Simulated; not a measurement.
# C3HN: geometry optimisation

Program: an electronic-structure code through its Python package. Level of theory: PBE0+D4/cc-pVDZ. These are calculated values, not measurements.

### Step 1. The structure

Bond lengths: H1–C2 1.065 Å, C2–C3 1.201 Å, C3–C4 1.544 Å, C4–N5 1.160 Å. Angles: H1–C2–C3 180.0°, C2–C3–C4 180.0°, C3–C4–N5 180.0°.

No structure file is read: the coordinates are typed or built in the script.

### Step 2. The script

opt_c3hn.py reads:

```python
# -*- coding: utf-8 -*-
import logging
import sys
import warnings

import dft as az
import numpy as np

logging.basicConfig(stream=sys.stdout, format="[%(levelname)s] %(message)s")
log = logging.getLogger("run")
log.setLevel(logging.INFO)

warnings.simplefilter("ignore", az.DeckWarning)

c3hn = (
    az.Crystal.molecule()
    .atom("H", [-2.4094, -0.2124, -0.1347])
    .atom("C", [-1.3498, -0.119, -0.0754])
    .atom("C", [-0.1554, -0.0137, -0.0087])
    .atom("C", [1.3803, 0.1217, 0.0772])
    .atom("N", [2.5342, 0.2234, 0.1416])
)

calculation = c3hn.calculation().basis(gaussian="cc-pVDZ").functional("pbe0", dispersion="d4")
symbols = [site.symbol for site in c3hn.cartesian_sites]
start = np.array([site.position_ang for site in c3hn.cartesian_sites], dtype=float)
def progress(event):
    if event["event"] == "relax_step":
        row = event["data"]
        log.info(f"step {row['step']:3d}  E = {row['lagrangian_ev']:.6f} eV  largest force component {row['allowed_force_max_ev_ang']:.4f} eV/A")


summary = calculation.relax(force_tolerance=0.005).session().plan().execute(on_event=progress).report
end = np.array(summary["positions_ang"])

log.info("reference energy %16.6f eV" % summary["reference_energy_ev"])
log.info("total energy     %16.6f eV" % summary["free_energy_ev"])
print("occupied orbitals outside the frozen core (up, down):", summary["n_occupied"], " frozen:", summary["n_frozen"], " virtual:", summary["n_virtual"])

log.info("final positions (A) and the move of each atom")
for symbol, xyz, old in zip(symbols, end, start):
    log.info(f"{symbol:2s} {xyz[0]:10.5f} {xyz[1]:10.5f} {xyz[2]:10.5f}   {np.linalg.norm(xyz - old):7.4f}")

charges = summary["charge_distribution"]
print("dipole moment", round(4.803205 * float(np.linalg.norm(charges["dipole_moment_e_ang"])), 3), "D")
print("Mulliken:", [(s, round(q, 3)) for s, q in zip(symbols, charges["mulliken_charges_e"])])
```

### Step 3. The calls as engine input

The package turns the script's settings into the engine's input:

```yaml
crystal:
  periodic: [false, false, false]
  atoms:
    - { symbol: H, position_ang: [-2.4094, -0.2124, -0.1347] }
    - { symbol: C, position_ang: [-1.3498, -0.119, -0.0754] }
    - { symbol: C, position_ang: [-0.1554, -0.0137, -0.0087] }
    - { symbol: C, position_ang: [1.3803, 0.1217, 0.0772] }
    - { symbol: "N", position_ang: [2.5342, 0.2234, 0.1416] }
basis:
  gaussian:
    orbitals: cc-pVDZ
hamiltonian:
  xc: pbe0
  dispersion: d4
relax:
  f_tol: 0.005
```

### Step 4. The run

On the command line:

```console
$ python opt_c3hn.py
```

Q: Estimate wall time and peak memory on 1 thread of Arm Neoverse V1, shared host.

About 12 s, with a peak of 0.18 GiB.
